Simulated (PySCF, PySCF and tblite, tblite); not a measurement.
# CH3CH2CH2CHF2 (C4H8F2): conformers and averaged spectra, part 2 of 4

PySCF and tblite. Atoms count from 0. Earlier steps stand in the parts before.

### 9 Shieldings, conformer 1: WP04/pcSseg-1 in chloroform

What the job is given:

```
{"job": {"xc": "WP04", "basis": "pcSseg-1", "solvent": "chloroform", "kind": "nmr", "pop": true}, "charge": 0, "multiplicity": 1}
C     -1.912995    -0.015145     0.398983
C     -0.575763    -0.527170    -0.109396
C      0.551239     0.478114     0.074551
C      1.870468     0.004075    -0.471503
F      2.823797     0.944840    -0.275344
F      1.774629    -0.207613    -1.807552
H     -2.214455     0.902987    -0.129967
H     -1.870937     0.222904     1.473873
H     -2.709793    -0.759657     0.253602
H     -0.651746    -0.780965    -1.179234
H     -0.315983    -1.467674     0.408486
H      0.695106     0.714987     1.141597
H      0.315831     1.427521    -0.435360
H      2.219925    -0.937677    -0.008402
```

Output:

```text
coarse grid: 11480 points
cycle   1  E = -364.1480439433  dE =  4.654e-01  |g| = 1.092e+00  |ddm| = 3.137e+00
cycle   2  E = -363.9311722103  dE =  2.169e-01  |g| = 1.607e+00  |ddm| = 1.467e+00
cycle   3  E = -364.3375117977  dE = -4.063e-01  |g| = 1.243e-01  |ddm| = 9.198e-01
cycle   4  E = -364.3404561356  dE = -2.944e-03  |g| = 4.531e-02  |ddm| = 1.089e-01
cycle   5  E = -364.3409281232  dE = -4.720e-04  |g| = 9.242e-03  |ddm| = 3.657e-02
cycle   6  E = -364.3409465321  dE = -1.841e-05  |g| = 2.730e-03  |ddm| = 8.476e-03
cycle   7  E = -364.3409478971  dE = -1.365e-06  |g| = 3.115e-04  |ddm| = 1.936e-03
final grid: 111016 points
cycle   8  E = -364.4084747221  dE = -5.550e-05  |g| = 9.702e-03  |ddm| = 2.517e-02
cycle   9  E = -364.4084557595  dE =  1.896e-05  |g| = 1.405e-02  |ddm| = 1.528e-02
cycle  10  E = -364.4084952080  dE = -3.945e-05  |g| = 1.079e-03  |ddm| = 8.732e-03
cycle  11  E = -364.4084953999  dE = -1.919e-07  |g| = 2.182e-04  |ddm| = 7.758e-04
cycle  12  E = -364.4084954078  dE = -7.909e-09  |g| = 7.373e-05  |ddm| = 1.659e-04
cycle  13  E = -364.4084954091  dE = -1.225e-09  |g| = 1.434e-05  |ddm| = 6.045e-05
cycle  14  E = -364.4084954091  dE = -3.809e-11  |g| = 2.226e-06  |ddm| = 9.661e-06
converged SCF energy = -364.4084954091

GIAO shielding tensors (ppm)
atom      isotropic    diamagn.    paramagn.     s11        s22        s33       span
  0 C      155.666     246.586     -90.919    146.053    148.804    172.141     26.088
  1 C      150.575     249.889     -99.315    142.054    151.879    157.792     15.739
  2 C      133.466     252.002    -118.536    112.464    132.165    155.769     43.304
  3 C       47.522     243.995    -196.474     26.028     54.555     61.982     35.954
  4 F      311.534     473.530    -161.996    206.146    351.068    377.390    171.244
  5 F      318.290     476.998    -158.708    221.323    354.449    379.099    157.776
  6 H       30.596      29.881       0.715     26.709     28.960     36.118      9.409
  7 H       30.632      29.892       0.739     26.844     28.834     36.217      9.373
  8 H       30.341      28.039       2.302     26.292     27.760     36.969     10.677
  9 H       30.208      32.104      -1.896     25.211     30.778     34.636      9.424
 10 H       30.319      32.143      -1.824     25.855     29.782     35.320      9.466
 11 H       29.943      32.094      -2.151     25.924     30.061     33.843      7.918
 12 H       29.854      31.946      -2.092     26.375     30.261     32.925      6.550
 13 H       25.755      28.614      -2.859     23.713     25.032     28.520      4.808
```

Run time: 15 s. Hardware: 1 thread of Arm Neoverse V2, shared host; peak memory 0.79 GiB.

In short: HOMO -10.50 eV, LUMO 0.19 eV; dipole 2.73 D.

### 10 Single-point energy, conformer 1: PBE0/def2-TZVP in chloroform

The job, as its differences from that of step 9:

```diff
@@ -1,2 +1,2 @@
-{"job": {"xc": "WP04", "basis": "pcSseg-1", "solvent": "chloroform", "kind": "nmr", "pop": true}, "charge": 0, "multiplicity": 1}
+{"job": {"xc": "PBE0", "basis": "def2-TZVP", "solvent": "chloroform", "kind": "sp"}, "charge": 0, "multiplicity": 1}
 C     -1.912995    -0.015145     0.398983
```

Output:

```text
coarse grid: 11480 points
cycle   1  E = -356.6210648193  dE =  5.304e-01  |g| = 7.057e-01  |ddm| = 2.581e+00
cycle   2  E = -356.5558409430  dE =  6.522e-02  |g| = 9.789e-01  |ddm| = 9.597e-01
cycle   3  E = -356.7065562702  dE = -1.507e-01  |g| = 5.978e-02  |ddm| = 5.634e-01
cycle   4  E = -356.7070568552  dE = -5.006e-04  |g| = 3.271e-02  |ddm| = 5.907e-02
cycle   5  E = -356.7072894691  dE = -2.326e-04  |g| = 4.293e-03  |ddm| = 2.318e-02
cycle   6  E = -356.7072932828  dE = -3.814e-06  |g| = 1.172e-03  |ddm| = 3.345e-03
final grid: 111016 points
cycle   7  E = -356.7041443327  dE = -8.440e-05  |g| = 7.641e-03  |ddm| = 5.213e-02
cycle   8  E = -356.7041390024  dE =  5.330e-06  |g| = 9.181e-03  |ddm| = 1.141e-02
cycle   9  E = -356.7041578359  dE = -1.883e-05  |g| = 8.812e-04  |ddm| = 5.947e-03
cycle  10  E = -356.7041579308  dE = -9.488e-08  |g| = 3.135e-04  |ddm| = 8.616e-04
cycle  11  E = -356.7041579455  dE = -1.465e-08  |g| = 5.848e-05  |ddm| = 2.202e-04
cycle  12  E = -356.7041579461  dE = -6.854e-10  |g| = 1.986e-05  |ddm| = 5.123e-05
converged SCF energy = -356.7041579461
```

It took 14 s on 1 thread of Arm Neoverse V2, shared host; peak memory 0.93 GiB.

Key values: HOMO -9.16 eV, LUMO 1.42 eV; dipole 2.56 D.

### 11 Shieldings, conformer 2: WP04/pcSseg-1 in chloroform

What the job is given:

```
{"job": {"xc": "WP04", "basis": "pcSseg-1", "solvent": "chloroform", "kind": "nmr", "pop": false}, "charge": 0, "multiplicity": 1}
C     -1.615409     0.334387     0.512783
C     -0.684834    -0.697995    -0.108227
C      0.760532    -0.610463     0.366560
C      1.471017     0.651310    -0.047647
F      1.493988     0.751659    -1.400932
F      2.754365     0.619557     0.382151
H     -2.653500     0.180835     0.182204
H     -1.339707     1.364372     0.235865
H     -1.605293     0.272588     1.613343
H     -0.701114    -0.606883    -1.206661
H     -1.058821    -1.709455     0.117746
H      1.353923    -1.447207    -0.036369
H      0.816319    -0.676879     1.465763
H      1.007858     1.573702     0.346507
```

Output:

```text
coarse grid: 11480 points
cycle   1  E = -364.1482777063  dE =  4.600e-01  |g| = 1.090e+00  |ddm| = 3.122e+00
cycle   2  E = -363.9377683592  dE =  2.105e-01  |g| = 1.596e+00  |ddm| = 1.446e+00
cycle   3  E = -364.3368145575  dE = -3.990e-01  |g| = 1.241e-01  |ddm| = 9.017e-01
cycle   4  E = -364.3396692451  dE = -2.855e-03  |g| = 4.744e-02  |ddm| = 1.090e-01
cycle   5  E = -364.3401900507  dE = -5.208e-04  |g| = 8.049e-03  |ddm| = 3.712e-02
cycle   6  E = -364.3402035470  dE = -1.350e-05  |g| = 2.757e-03  |ddm| = 7.484e-03
cycle   7  E = -364.3402049819  dE = -1.435e-06  |g| = 3.265e-04  |ddm| = 2.000e-03
final grid: 111016 points
cycle   8  E = -364.4070019962  dE = -5.699e-05  |g| = 1.000e-02  |ddm| = 2.680e-02
cycle   9  E = -364.4069804656  dE =  2.153e-05  |g| = 1.475e-02  |ddm| = 1.562e-02
cycle  10  E = -364.4070233229  dE = -4.286e-05  |g| = 1.021e-03  |ddm| = 9.011e-03
cycle  11  E = -364.4070234989  dE = -1.759e-07  |g| = 2.444e-04  |ddm| = 7.445e-04
cycle  12  E = -364.4070235097  dE = -1.083e-08  |g| = 5.566e-05  |ddm| = 1.740e-04
cycle  13  E = -364.4070235103  dE = -6.530e-10  |g| = 1.648e-05  |ddm| = 5.097e-05
converged SCF energy = -364.4070235103

GIAO shielding tensors (ppm)
atom      isotropic    diamagn.    paramagn.     s11        s22        s33       span
  0 C      157.355     248.337     -90.982    144.861    155.708    171.496     26.635
  1 C      150.918     248.992     -98.074    143.452    149.637    159.666     16.214
  2 C      135.019     251.427    -116.407    120.940    135.186    148.931     27.991
  3 C       48.863     245.313    -196.451     24.953     53.259     68.377     43.424
  4 F      320.607     478.122    -157.514    224.223    354.989    382.610    158.386
  5 F      316.269     473.532    -157.263    206.195    351.047    391.565    185.369
  6 H       30.442      28.525       1.917     26.408     27.782     37.135     10.727
  7 H       30.493      31.507      -1.014     26.219     29.912     35.349      9.129
  8 H       30.729      30.176       0.553     27.143     28.749     36.294      9.151
  9 H       30.052      32.040      -1.988     25.971     29.554     34.632      8.660
 10 H       30.144      30.274      -0.129     25.201     28.996     36.236     11.035
 11 H       29.640      30.128      -0.488     25.907     28.998     34.016      8.109
 12 H       29.958      31.166      -1.208     26.212     29.554     34.109      7.898
 13 H       25.592      30.125      -4.533     23.134     26.044     27.599      4.464
```

Run time: 13 s. Hardware: 1 thread of Arm Neoverse V2, shared host; peak memory 0.98 GiB.

This run: HOMO -10.32 eV, LUMO 0.03 eV; dipole 2.75 D.

### 12 Single-point energy, conformer 2: PBE0/def2-TZVP in chloroform

The job, as its differences from that of step 11:

```diff
@@ -1,2 +1,2 @@
-{"job": {"xc": "WP04", "basis": "pcSseg-1", "solvent": "chloroform", "kind": "nmr", "pop": false}, "charge": 0, "multiplicity": 1}
+{"job": {"xc": "PBE0", "basis": "def2-TZVP", "solvent": "chloroform", "kind": "sp"}, "charge": 0, "multiplicity": 1}
 C     -1.615409     0.334387     0.512783
```

Output:

```text
coarse grid: 11480 points
cycle   1  E = -356.6206503365  dE =  5.258e-01  |g| = 7.031e-01  |ddm| = 2.571e+00
cycle   2  E = -356.5588782722  dE =  6.177e-02  |g| = 9.689e-01  |ddm| = 9.275e-01
cycle   3  E = -356.7053743656  dE = -1.465e-01  |g| = 6.209e-02  |ddm| = 5.412e-01
cycle   4  E = -356.7059128567  dE = -5.385e-04  |g| = 3.365e-02  |ddm| = 5.861e-02
cycle   5  E = -356.7061600598  dE = -2.472e-04  |g| = 3.753e-03  |ddm| = 2.357e-02
cycle   6  E = -356.7061628244  dE = -2.765e-06  |g| = 1.102e-03  |ddm| = 2.885e-03
final grid: 111016 points
cycle   7  E = -356.7029597543  dE = -8.781e-05  |g| = 7.966e-03  |ddm| = 6.519e-02
cycle   8  E = -356.7029532473  dE =  6.507e-06  |g| = 9.768e-03  |ddm| = 1.184e-02
cycle   9  E = -356.7029744498  dE = -2.120e-05  |g| = 9.306e-04  |ddm| = 6.289e-03
cycle  10  E = -356.7029745557  dE = -1.059e-07  |g| = 3.395e-04  |ddm| = 8.707e-04
cycle  11  E = -356.7029745731  dE = -1.743e-08  |g| = 5.720e-05  |ddm| = 2.407e-04
cycle  12  E = -356.7029745738  dE = -6.584e-10  |g| = 1.844e-05  |ddm| = 5.082e-05
converged SCF energy = -356.7029745738
```

Run time: 14 s. Hardware: 1 thread of Arm Neoverse V2, shared host; peak memory 0.91 GiB.

In short: HOMO -8.94 eV, LUMO 1.37 eV; dipole 2.59 D.

### 13 Shieldings, conformer 3: WP04/pcSseg-1 in chloroform

What the job is given:

```
{"job": {"xc": "WP04", "basis": "pcSseg-1", "solvent": "chloroform", "kind": "nmr", "pop": false}, "charge": 0, "multiplicity": 1}
C      1.561190    -0.337580     0.553124
C      0.779844     0.256433    -0.610480
C     -0.679275    -0.177151    -0.706798
C     -1.566494     0.322786     0.403634
F     -1.271869    -0.289107     1.579057
F     -2.861266     0.043521     0.123272
H      1.150420    -0.030632     1.524818
H      2.614725    -0.023293     0.515850
H      1.539828    -1.438361     0.523816
H      1.273543    -0.018343    -1.556753
H      0.824557     1.359586    -0.566262
H     -0.767596    -1.276336    -0.723838
H     -1.119042     0.193959    -1.645722
H     -1.479246     1.414045     0.564113
```

Output:

```text
coarse grid: 11480 points
cycle   1  E = -364.1440437042  dE =  4.597e-01  |g| = 1.090e+00  |ddm| = 3.122e+00
cycle   2  E = -363.9313979985  dE =  2.126e-01  |g| = 1.599e+00  |ddm| = 1.454e+00
cycle   3  E = -364.3328569129  dE = -4.015e-01  |g| = 1.246e-01  |ddm| = 9.096e-01
cycle   4  E = -364.3357361727  dE = -2.879e-03  |g| = 4.761e-02  |ddm| = 1.092e-01
cycle   5  E = -364.3362573328  dE = -5.212e-04  |g| = 8.197e-03  |ddm| = 3.717e-02
cycle   6  E = -364.3362712889  dE = -1.396e-05  |g| = 2.703e-03  |ddm| = 7.480e-03
cycle   7  E = -364.3362726434  dE = -1.355e-06  |g| = 3.981e-04  |ddm| = 1.987e-03
final grid: 111016 points
cycle   8  E = -364.4062143770  dE = -6.068e-05  |g| = 9.825e-03  |ddm| = 2.486e-02
cycle   9  E = -364.4061930882  dE =  2.129e-05  |g| = 1.472e-02  |ddm| = 1.529e-02
cycle  10  E = -364.4062346117  dE = -4.152e-05  |g| = 9.594e-04  |ddm| = 8.805e-03
cycle  11  E = -364.4062347693  dE = -1.576e-07  |g| = 2.857e-04  |ddm| = 7.587e-04
cycle  12  E = -364.4062347844  dE = -1.506e-08  |g| = 5.096e-05  |ddm| = 1.919e-04
cycle  13  E = -364.4062347849  dE = -5.168e-10  |g| = 1.828e-05  |ddm| = 4.731e-05
converged SCF energy = -364.4062347849

GIAO shielding tensors (ppm)
atom      isotropic    diamagn.    paramagn.     s11        s22        s33       span
  0 C      156.188     248.171     -91.983    145.403    152.948    170.212     24.809
  1 C      149.687     248.781     -99.094    142.264    149.550    157.247     14.983
  2 C      134.983     251.288    -116.305    120.776    134.795    149.378     28.603
  3 C       45.520     243.660    -198.140     24.330     52.981     59.249     34.918
  4 F      308.772     479.075    -170.302    209.265    345.181    371.871    162.606
  5 F      306.399     473.555    -167.156    195.089    347.019    377.088    181.999
  6 H       30.349      31.462      -1.113     25.776     30.635     34.634      8.859
  7 H       30.546      28.533       2.013     26.435     27.916     37.288     10.852
  8 H       30.720      30.572       0.148     27.346     28.763     36.049      8.703
  9 H       30.081      30.314      -0.234     25.247     28.883     36.112     10.865
 10 H       30.177      31.633      -1.456     26.120     29.025     35.386      9.266
 11 H       29.813      31.339      -1.526     26.779     29.285     33.374      6.595
 12 H       29.751      30.185      -0.434     25.159     29.383     34.712      9.552
 13 H       25.746      29.185      -3.440     23.519     25.376     28.341      4.821
```

Run time: 13 s. Hardware: 1 thread of Arm Neoverse V2, shared host; peak memory 0.83 GiB.

This run: HOMO -10.34 eV, LUMO 0.08 eV; dipole 2.72 D.

### 14 Single-point energy, conformer 3: PBE0/def2-TZVP in chloroform

The job, as its differences from that of step 13:

```diff
@@ -1,2 +1,2 @@
-{"job": {"xc": "WP04", "basis": "pcSseg-1", "solvent": "chloroform", "kind": "nmr", "pop": false}, "charge": 0, "multiplicity": 1}
+{"job": {"xc": "PBE0", "basis": "def2-TZVP", "solvent": "chloroform", "kind": "sp"}, "charge": 0, "multiplicity": 1}
 C      1.561190    -0.337580     0.553124
```

Output:

```text
coarse grid: 11480 points
cycle   1  E = -356.6170194314  dE =  5.251e-01  |g| = 7.046e-01  |ddm| = 2.566e+00
cycle   2  E = -356.5544914915  dE =  6.253e-02  |g| = 9.717e-01  |ddm| = 9.478e-01
cycle   3  E = -356.7022156073  dE = -1.477e-01  |g| = 6.234e-02  |ddm| = 5.592e-01
cycle   4  E = -356.7027630298  dE = -5.474e-04  |g| = 3.347e-02  |ddm| = 5.795e-02
cycle   5  E = -356.7030054284  dE = -2.424e-04  |g| = 3.927e-03  |ddm| = 2.323e-02
cycle   6  E = -356.7030084200  dE = -2.992e-06  |g| = 1.135e-03  |ddm| = 3.010e-03
final grid: 111016 points
cycle   7  E = -356.7020829516  dE = -8.495e-05  |g| = 7.959e-03  |ddm| = 5.016e-02
cycle   8  E = -356.7020760568  dE =  6.895e-06  |g| = 9.914e-03  |ddm| = 1.154e-02
cycle   9  E = -356.7020973050  dE = -2.125e-05  |g| = 9.123e-04  |ddm| = 6.228e-03
cycle  10  E = -356.7020974061  dE = -1.011e-07  |g| = 3.300e-04  |ddm| = 8.684e-04
cycle  11  E = -356.7020974232  dE = -1.708e-08  |g| = 5.548e-05  |ddm| = 2.428e-04
cycle  12  E = -356.7020974238  dE = -6.114e-10  |g| = 1.793e-05  |ddm| = 4.882e-05
converged SCF energy = -356.7020974238
```

It took 14 s on 1 thread of Arm Neoverse V2, shared host; peak memory 0.9 GiB.

Key values: HOMO -8.97 eV, LUMO 1.40 eV; dipole 2.59 D.

### 15 Shieldings, conformer 4: WP04/pcSseg-1 in chloroform

What the job is given:

```
{"job": {"xc": "WP04", "basis": "pcSseg-1", "solvent": "chloroform", "kind": "nmr", "pop": false}, "charge": 0, "multiplicity": 1}
C      1.952566     0.101020    -0.000232
C      0.517417     0.318022     0.448315
C     -0.497644    -0.331791    -0.481629
C     -1.924715    -0.128465    -0.043617
F     -2.217524     1.193755     0.025881
F     -2.121246    -0.647213     1.193783
H      2.128150     0.519235    -1.004725
H      2.203672    -0.971381    -0.041467
H      2.664007     0.581817     0.687896
H      0.298647     1.396264     0.511749
H      0.372834    -0.083144     1.464493
H     -0.321160    -1.418501    -0.551819
H     -0.400655     0.069569    -1.504683
H     -2.655026    -0.599660    -0.726113
```

Output:

```text
coarse grid: 11480 points
cycle   1  E = -364.1435495423  dE =  4.640e-01  |g| = 1.096e+00  |ddm| = 3.130e+00
cycle   2  E = -363.9179154689  dE =  2.256e-01  |g| = 1.623e+00  |ddm| = 1.475e+00
cycle   3  E = -364.3351787078  dE = -4.173e-01  |g| = 1.219e-01  |ddm| = 9.288e-01
cycle   4  E = -364.3379547143  dE = -2.776e-03  |g| = 4.675e-02  |ddm| = 1.078e-01
cycle   5  E = -364.3384607067  dE = -5.060e-04  |g| = 8.857e-03  |ddm| = 3.750e-02
cycle   6  E = -364.3384774861  dE = -1.678e-05  |g| = 2.856e-03  |ddm| = 8.240e-03
cycle   7  E = -364.3384790321  dE = -1.546e-06  |g| = 2.742e-04  |ddm| = 2.025e-03
final grid: 111016 points
cycle   8  E = -364.4081764677  dE = -5.976e-05  |g| = 9.538e-03  |ddm| = 2.676e-02
cycle   9  E = -364.4081583237  dE =  1.814e-05  |g| = 1.396e-02  |ddm| = 1.472e-02
cycle  10  E = -364.4081954948  dE = -3.717e-05  |g| = 9.657e-04  |ddm| = 8.304e-03
cycle  11  E = -364.4081956544  dE = -1.595e-07  |g| = 2.620e-04  |ddm| = 7.493e-04
cycle  12  E = -364.4081956669  dE = -1.254e-08  |g| = 6.354e-05  |ddm| = 1.885e-04
cycle  13  E = -364.4081956678  dE = -8.872e-10  |g| = 1.716e-05  |ddm| = 5.500e-05
converged SCF energy = -364.4081956678

GIAO shielding tensors (ppm)
atom      isotropic    diamagn.    paramagn.     s11        s22        s33       span
  0 C      155.886     246.461     -90.575    146.500    148.881    172.277     25.778
  1 C      154.451     249.187     -94.736    146.846    156.435    160.071     13.226
  2 C      133.843     252.216    -118.373    121.122    125.745    154.663     33.541
  3 C       48.873     239.917    -191.044     26.906     53.900     65.813     38.907
  4 F      320.031     477.580    -157.550    204.338    346.575    409.180    204.843
  5 F      319.947     477.568    -157.620    203.932    346.596    409.314    205.382
  6 H       30.676      29.780       0.897     26.829     28.864     36.336      9.507
  7 H       30.674      29.784       0.890     26.827     28.861     36.335      9.508
  8 H       30.307      28.009       2.298     26.169     27.804     36.948     10.779
  9 H       30.065      32.034      -1.969     24.845     30.651     34.699      9.855
 10 H       30.067      32.045      -1.979     24.850     30.660     34.689      9.839
 11 H       29.913      32.066      -2.154     26.446     29.215     34.076      7.630
 12 H       29.905      32.053      -2.148     26.443     29.193     34.081      7.638
 13 H       25.517      26.599      -1.082     23.241     24.003     29.308      6.067
```

Wall time 13 s (1 thread of Arm Neoverse V2, shared host); peak memory 0.83 GiB.

Key values: HOMO -10.42 eV, LUMO 0.18 eV; dipole 2.57 D.

### 16 Single-point energy, conformer 4: PBE0/def2-TZVP in chloroform

The job, as its differences from that of step 15:

```diff
@@ -1,2 +1,2 @@
-{"job": {"xc": "WP04", "basis": "pcSseg-1", "solvent": "chloroform", "kind": "nmr", "pop": false}, "charge": 0, "multiplicity": 1}
+{"job": {"xc": "PBE0", "basis": "def2-TZVP", "solvent": "chloroform", "kind": "sp"}, "charge": 0, "multiplicity": 1}
 C      1.952566     0.101020    -0.000232
```

Output:

```text
coarse grid: 11480 points
cycle   1  E = -356.6176027763  dE =  5.281e-01  |g| = 7.094e-01  |ddm| = 2.551e+00
cycle   2  E = -356.5498824080  dE =  6.772e-02  |g| = 9.884e-01  |ddm| = 8.782e-01
cycle   3  E = -356.7044319638  dE = -1.545e-01  |g| = 5.894e-02  |ddm| = 5.094e-01
cycle   4  E = -356.7049090218  dE = -4.771e-04  |g| = 3.247e-02  |ddm| = 5.610e-02
cycle   5  E = -356.7051376606  dE = -2.286e-04  |g| = 4.329e-03  |ddm| = 2.256e-02
cycle   6  E = -356.7051416143  dE = -3.954e-06  |g| = 1.052e-03  |ddm| = 3.198e-03
final grid: 111016 points
cycle   7  E = -356.7035854865  dE = -8.539e-05  |g| = 7.700e-03  |ddm| = 4.798e-02
cycle   8  E = -356.7035800258  dE =  5.461e-06  |g| = 9.336e-03  |ddm| = 1.127e-02
cycle   9  E = -356.7035992040  dE = -1.918e-05  |g| = 8.501e-04  |ddm| = 5.934e-03
cycle  10  E = -356.7035992893  dE = -8.530e-08  |g| = 3.314e-04  |ddm| = 7.249e-04
cycle  11  E = -356.7035993060  dE = -1.668e-08  |g| = 5.849e-05  |ddm| = 2.256e-04
cycle  12  E = -356.7035993067  dE = -6.754e-10  |g| = 2.097e-05  |ddm| = 5.021e-05
converged SCF energy = -356.7035993067
```

Run time: 14 s. Hardware: 1 thread of Arm Neoverse V2, shared host; peak memory 0.91 GiB.

Key values: HOMO -9.07 eV, LUMO 1.42 eV; dipole 2.36 D.

(Continued in part 3 of 4.)
